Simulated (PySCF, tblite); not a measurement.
# CNO−: protonation, part 3 of 3

tblite 0.8.0 and PySCF 2.14.0. Atoms count from 0. The steps go on from the part before.

## (22) Single point (CNO−): wavefunction

Geometry: PBE0-D3(BJ)/ma-def2-SVP.

What the job is given:

```
{"job": {"kind": "sp", "xc": "MP2", "basis": "ma-def2-TZVP", "grid": 2}, "charge": -1, "multiplicity": 1}
N      1.207084     0.179886    -0.012605
C      0.017087     0.102150    -0.007842
O     -1.201871     0.022481    -0.002941
```

Level: wavefunction single point, frozen core, gas phase.

Output:

```text
final grid: 33408 points
cycle   1  E = -167.1929587054  dE =  3.099e-01  |g| = 6.431e-01  |ddm| = 1.538e+00
cycle   2  E = -167.2427971891  dE = -4.984e-02  |g| = 4.535e-01  |ddm| = 6.164e-01
cycle   3  E = -167.2782151456  dE = -3.542e-02  |g| = 3.811e-02  |ddm| = 2.453e-01
cycle   4  E = -167.2789633308  dE = -7.482e-04  |g| = 1.442e-02  |ddm| = 6.742e-02
cycle   5  E = -167.2790174884  dE = -5.416e-05  |g| = 6.644e-03  |ddm| = 1.931e-02
cycle   6  E = -167.2790333034  dE = -1.581e-05  |g| = 1.939e-03  |ddm| = 7.865e-03
cycle   7  E = -167.2790348192  dE = -1.516e-06  |g| = 4.605e-04  |ddm| = 3.720e-03
cycle   8  E = -167.2790349099  dE = -9.073e-08  |g| = 1.265e-04  |ddm| = 7.335e-04
cycle   9  E = -167.2790349176  dE = -7.677e-09  |g| = 2.588e-05  |ddm| = 1.962e-04
converged SCF energy = -167.2790349176
E(HF, exact integrals) = -167.2791232115
E(MP2) = -167.8627585664
```

It took 1.4 s on 1 thread of Arm Neoverse V2, shared host; peak memory 0.44 GiB.

## (23) Single point (CHNO, N=C=O): wavefunction

Geometry: PBE0-D3(BJ)/ma-def2-SVP.

What the job is given:

```
{"job": {"kind": "sp", "xc": "MP2", "basis": "ma-def2-TZVP", "grid": 2}, "charge": 0, "multiplicity": 1}
N      1.146471     0.173866    -0.149961
C     -0.058227     0.092859    -0.073984
O     -1.201468     0.023265     0.136204
H      1.741025     0.172769    -0.964537
```

Level: wavefunction single point, frozen core, gas phase.

Output:

```text
final grid: 38784 points
cycle   1  E = -167.7507601395  dE =  6.328e-01  |g| = 6.386e-01  |ddm| = 1.604e+00
cycle   2  E = -167.7979978332  dE = -4.724e-02  |g| = 4.659e-01  |ddm| = 5.427e-01
cycle   3  E = -167.8349820171  dE = -3.698e-02  |g| = 6.058e-02  |ddm| = 2.418e-01
cycle   4  E = -167.8357719897  dE = -7.900e-04  |g| = 2.339e-02  |ddm| = 4.495e-02
cycle   5  E = -167.8359194822  dE = -1.475e-04  |g| = 7.147e-03  |ddm| = 1.822e-02
cycle   6  E = -167.8359407763  dE = -2.129e-05  |g| = 2.650e-03  |ddm| = 5.759e-03
cycle   7  E = -167.8359484866  dE = -7.710e-06  |g| = 1.228e-03  |ddm| = 4.537e-03
cycle   8  E = -167.8359504856  dE = -1.999e-06  |g| = 3.977e-04  |ddm| = 2.841e-03
cycle   9  E = -167.8359506961  dE = -2.106e-07  |g| = 9.794e-05  |ddm| = 1.109e-03
cycle  10  E = -167.8359507036  dE = -7.472e-09  |g| = 2.524e-05  |ddm| = 1.996e-04
converged SCF energy = -167.8359507036
E(HF, exact integrals) = -167.8360363559
E(MP2) = -168.4096509836
```

Wall time 1.7 s (1 thread of Arm Neoverse V2, shared host); peak memory 0.47 GiB.

## (24) Single point (CHNO, N#CO): wavefunction

Geometry: PBE0-D3(BJ)/ma-def2-SVP.

What the job is given:

```
{"job": {"kind": "sp", "xc": "MP2", "basis": "ma-def2-TZVP", "grid": 2}, "charge": 0, "multiplicity": 1}
N      1.206883     0.187406    -0.034446
C      0.051893     0.085993    -0.005512
O     -1.234417     0.030422    -0.014653
H     -1.556730    -0.716855     0.509524
```

With the program's defaults for keys left out, this is: wavefunction single point, frozen core, gas phase.

Output:

```text
final grid: 38784 points
cycle   1  E = -167.7003548128  dE =  5.505e-01  |g| = 6.100e-01  |ddm| = 1.622e+00
cycle   2  E = -167.7467663628  dE = -4.641e-02  |g| = 4.945e-01  |ddm| = 6.207e-01
cycle   3  E = -167.7943713993  dE = -4.761e-02  |g| = 6.838e-02  |ddm| = 3.059e-01
cycle   4  E = -167.7960369938  dE = -1.666e-03  |g| = 3.154e-02  |ddm| = 6.801e-02
cycle   5  E = -167.7963884362  dE = -3.514e-04  |g| = 1.045e-02  |ddm| = 4.237e-02
cycle   6  E = -167.7964355760  dE = -4.714e-05  |g| = 3.466e-03  |ddm| = 1.655e-02
cycle   7  E = -167.7964428719  dE = -7.296e-06  |g| = 1.087e-03  |ddm| = 7.526e-03
cycle   8  E = -167.7964438676  dE = -9.957e-07  |g| = 4.746e-04  |ddm| = 1.681e-03
cycle   9  E = -167.7964441833  dE = -3.157e-07  |g| = 2.264e-04  |ddm| = 8.909e-04
cycle  10  E = -167.7964442643  dE = -8.100e-08  |g| = 5.098e-05  |ddm| = 6.311e-04
cycle  11  E = -167.7964442671  dE = -2.803e-09  |g| = 1.023e-05  |ddm| = 1.202e-04
converged SCF energy = -167.7964442671
E(HF, exact integrals) = -167.7965167956
E(MP2) = -168.3689310561
```

Wall time 1.7 s (1 thread of Arm Neoverse V2, shared host); peak memory 0.47 GiB.

## (25) Protonation: MP2/ma-def2-TZVP

This step combines the energies above: geometries from PBE0-D3(BJ)/ma-def2-SVP, zero-point and thermal terms from PBE0-D3(BJ)/ma-def2-SVP.

What the job is given:

```
{"job": {"kind": "pa", "geom": {"xc": "PBE0", "basis": "ma-def2-SVP", "d3": "d3bj", "grid": 1}, "hess": 1, "level": {"xc": "MP2", "basis": "ma-def2-TZVP"}}, "charge": -1, "multiplicity": 1}
N      1.207084     0.179886    -0.012605
C      0.017087     0.102150    -0.007842
O     -1.201871     0.022481    -0.002941
```

Output (the driver's rows laid out field by field):

```text
protonation site by site, MP2/ma-def2-TZVP // PBE0-D3(BJ)/ma-def2-SVP

row 1
  formula                 CHNO
  charge                  0
  multiplicity            1
  smiles                  N=C=O
  kept                    yes
  pieces                  1
  point_group             Cs
  atom                    0
  element                 N
  electronic              1435.87
  enthalpy                1412.98
  free_energy             1386.25
  share_gas               1.0

row 2
  formula                 CHNO
  charge                  0
  multiplicity            1
  smiles                  N#CO
  kept                    yes
  pieces                  1
  point_group             Cs
  atom                    2
  element                 O
  electronic              1328.96
  enthalpy                1304.92
  free_energy             1278.95
  share_gas               1.592e-19
```

Run time: 4.8 s. Hardware: 1 thread of Arm Neoverse V2, shared host; peak memory 0.47 GiB.

Energy given off on adding a proton (kJ/mol, gas phase, 298 K for the thermal columns):

| site | product | electronic | enthalpy | free energy |
| --- | --- | --- | --- | --- |
| N0 | N=C=O | 1435.9 | 1413.0 | 1386.2 |
| O2 | N#CO | 1329.0 | 1304.9 | 1279.0 |

## (26) Single point (CNO−): HF/ma-def2-TZVP

Geometry: PBE0-D3(BJ)/ma-def2-SVP.

What the job is given:

```
{"job": {"kind": "sp", "xc": "HF", "basis": "ma-def2-TZVP", "grid": 2}, "charge": -1, "multiplicity": 1}
N      1.207084     0.179886    -0.012605
C      0.017087     0.102150    -0.007842
O     -1.201871     0.022481    -0.002941
```

Output:

```text
final grid: 33408 points
cycle   1  E = -167.1929587054  dE =  3.099e-01  |g| = 6.431e-01  |ddm| = 1.538e+00
cycle   2  E = -167.2427971891  dE = -4.984e-02  |g| = 4.535e-01  |ddm| = 6.164e-01
cycle   3  E = -167.2782151456  dE = -3.542e-02  |g| = 3.811e-02  |ddm| = 2.453e-01
cycle   4  E = -167.2789633308  dE = -7.482e-04  |g| = 1.442e-02  |ddm| = 6.742e-02
cycle   5  E = -167.2790174884  dE = -5.416e-05  |g| = 6.644e-03  |ddm| = 1.931e-02
cycle   6  E = -167.2790333034  dE = -1.581e-05  |g| = 1.939e-03  |ddm| = 7.865e-03
cycle   7  E = -167.2790348192  dE = -1.516e-06  |g| = 4.605e-04  |ddm| = 3.720e-03
cycle   8  E = -167.2790349099  dE = -9.073e-08  |g| = 1.265e-04  |ddm| = 7.335e-04
cycle   9  E = -167.2790349176  dE = -7.677e-09  |g| = 2.588e-05  |ddm| = 1.962e-04
converged SCF energy = -167.2790349176
```

It took 0.25 s on 1 thread of Arm Neoverse V2, shared host.

## (27) Single point (CHNO, N=C=O): HF/ma-def2-TZVP

Geometry: PBE0-D3(BJ)/ma-def2-SVP.

What the job is given:

```
{"job": {"kind": "sp", "xc": "HF", "basis": "ma-def2-TZVP", "grid": 2}, "charge": 0, "multiplicity": 1}
N      1.146471     0.173866    -0.149961
C     -0.058227     0.092859    -0.073984
O     -1.201468     0.023265     0.136204
H      1.741025     0.172769    -0.964537
```

Output:

```text
final grid: 38784 points
cycle   1  E = -167.7507601395  dE =  6.328e-01  |g| = 6.386e-01  |ddm| = 1.604e+00
cycle   2  E = -167.7979978332  dE = -4.724e-02  |g| = 4.659e-01  |ddm| = 5.427e-01
cycle   3  E = -167.8349820171  dE = -3.698e-02  |g| = 6.058e-02  |ddm| = 2.418e-01
cycle   4  E = -167.8357719897  dE = -7.900e-04  |g| = 2.339e-02  |ddm| = 4.495e-02
cycle   5  E = -167.8359194822  dE = -1.475e-04  |g| = 7.147e-03  |ddm| = 1.822e-02
cycle   6  E = -167.8359407763  dE = -2.129e-05  |g| = 2.650e-03  |ddm| = 5.759e-03
cycle   7  E = -167.8359484866  dE = -7.710e-06  |g| = 1.228e-03  |ddm| = 4.537e-03
cycle   8  E = -167.8359504856  dE = -1.999e-06  |g| = 3.977e-04  |ddm| = 2.841e-03
cycle   9  E = -167.8359506961  dE = -2.106e-07  |g| = 9.794e-05  |ddm| = 1.109e-03
cycle  10  E = -167.8359507036  dE = -7.472e-09  |g| = 2.524e-05  |ddm| = 1.996e-04
converged SCF energy = -167.8359507036
```

Run time: 0.29 s. Hardware: 1 thread of Arm Neoverse V2, shared host.

## (28) Single point (CHNO, N#CO): HF/ma-def2-TZVP

Geometry: PBE0-D3(BJ)/ma-def2-SVP.

What the job is given:

```
{"job": {"kind": "sp", "xc": "HF", "basis": "ma-def2-TZVP", "grid": 2}, "charge": 0, "multiplicity": 1}
N      1.206883     0.187406    -0.034446
C      0.051893     0.085993    -0.005512
O     -1.234417     0.030422    -0.014653
H     -1.556730    -0.716855     0.509524
```

Output:

```text
final grid: 38784 points
cycle   1  E = -167.7003548128  dE =  5.505e-01  |g| = 6.100e-01  |ddm| = 1.622e+00
cycle   2  E = -167.7467663628  dE = -4.641e-02  |g| = 4.945e-01  |ddm| = 6.207e-01
cycle   3  E = -167.7943713993  dE = -4.761e-02  |g| = 6.838e-02  |ddm| = 3.059e-01
cycle   4  E = -167.7960369938  dE = -1.666e-03  |g| = 3.154e-02  |ddm| = 6.801e-02
cycle   5  E = -167.7963884362  dE = -3.514e-04  |g| = 1.045e-02  |ddm| = 4.237e-02
cycle   6  E = -167.7964355760  dE = -4.714e-05  |g| = 3.466e-03  |ddm| = 1.655e-02
cycle   7  E = -167.7964428719  dE = -7.296e-06  |g| = 1.087e-03  |ddm| = 7.526e-03
cycle   8  E = -167.7964438676  dE = -9.957e-07  |g| = 4.746e-04  |ddm| = 1.681e-03
cycle   9  E = -167.7964441833  dE = -3.157e-07  |g| = 2.264e-04  |ddm| = 8.909e-04
cycle  10  E = -167.7964442643  dE = -8.100e-08  |g| = 5.098e-05  |ddm| = 6.311e-04
cycle  11  E = -167.7964442671  dE = -2.803e-09  |g| = 1.023e-05  |ddm| = 1.202e-04
converged SCF energy = -167.7964442671
```

Run time: 0.31 s. Hardware: 1 thread of Arm Neoverse V2, shared host.

## (29) Protonation: HF/ma-def2-TZVP

This step combines the energies above: geometries from PBE0-D3(BJ)/ma-def2-SVP, zero-point and thermal terms from PBE0-D3(BJ)/ma-def2-SVP.

What the job is given:

```
{"job": {"kind": "pa", "geom": {"xc": "PBE0", "basis": "ma-def2-SVP", "d3": "d3bj", "grid": 1}, "hess": 1, "level": {"xc": "HF", "basis": "ma-def2-TZVP"}}, "charge": -1, "multiplicity": 1}
N      1.207084     0.179886    -0.012605
C      0.017087     0.102150    -0.007842
O     -1.201871     0.022481    -0.002941
```

Output (the driver's rows laid out field by field):

```text
protonation site by site, HF/ma-def2-TZVP // PBE0-D3(BJ)/ma-def2-SVP

row 1
  formula                 CHNO
  charge                  0
  multiplicity            1
  smiles                  N=C=O
  kept                    yes
  pieces                  1
  point_group             Cs
  atom                    0
  element                 N
  electronic              1462.18
  enthalpy                1439.3
  free_energy             1412.56
  share_gas               1.0

row 2
  formula                 CHNO
  charge                  0
  multiplicity            1
  smiles                  N#CO
  kept                    yes
  pieces                  1
  point_group             Cs
  atom                    2
  element                 O
  electronic              1358.46
  enthalpy                1334.42
  free_energy             1308.46
  share_gas               5.787e-19
```

Wall time 0.94 s (1 thread of Arm Neoverse V2, shared host).

Energy given off on adding a proton (kJ/mol, gas phase, 298 K for the thermal columns):

| site | product | electronic | enthalpy | free energy |
| --- | --- | --- | --- | --- |
| N0 | N=C=O | 1462.2 | 1439.3 | 1412.6 |
| O2 | N#CO | 1358.5 | 1334.4 | 1308.5 |

## (30) What came out

The summary covers parts 1 to 3.

| quantity | value |
| --- | --- |
| strongest single infrared mode (GFN2-xTB) | 2466 cm⁻¹, 889 km/mol |
| zero-point energy (GFN2-xTB) | 6.9 kcal/mol |
| point group | Cinfv |
| rotational constants (main isotopes) | 11.59, 11.59 GHz |
| proton affinity (−ΔH), N0 (PBE0-D3(BJ)/ma-def2-TZVP) | 1438.6 kJ/mol |
| proton affinity (−ΔH), O2 (PBE0-D3(BJ)/ma-def2-TZVP) | 1315.0 kJ/mol |
| proton affinity (−ΔH), N0 (CCSD(T)/ma-def2-TZVP) | 1424.0 kJ/mol |
| proton affinity (−ΔH), O2 (CCSD(T)/ma-def2-TZVP) | 1320.9 kJ/mol |
| proton affinity (−ΔH), N0 (MP2/ma-def2-TZVP) | 1413.0 kJ/mol |
| proton affinity (−ΔH), O2 (MP2/ma-def2-TZVP) | 1304.9 kJ/mol |
| proton affinity (−ΔH), N0 (HF/ma-def2-TZVP) | 1439.3 kJ/mol |
| proton affinity (−ΔH), O2 (HF/ma-def2-TZVP) | 1334.4 kJ/mol |

In words: All 4 modes are real, so the xTB geometry is a minimum. The strongest single mode, at 2466 cm⁻¹, moves mainly C1. GFN2-xTB is a fitted tight-binding method: band positions and strengths are rough. Its intensities can rank the bands wrongly. The optimisation took 2 steps and gained 0.036 eV; among the close pairs (by a distance rule), N0–C1 changed most, from 1.168 to 1.193 Å (PBE0/ma-def2-SVP). At PBE0-D3(BJ)/ma-def2-TZVP the proton affinity (−ΔH) runs from 1315.0 kJ/mol (O2) to 1438.6 kJ/mol (N0). At CCSD(T)/ma-def2-TZVP the proton affinity (−ΔH) runs from 1320.9 kJ/mol (O2) to 1424.0 kJ/mol (N0). At MP2/ma-def2-TZVP the proton affinity (−ΔH) runs from 1304.9 kJ/mol (O2) to 1413.0 kJ/mol (N0). At HF/ma-def2-TZVP the proton affinity (−ΔH) runs from 1334.4 kJ/mol (O2) to 1439.3 kJ/mol (N0).
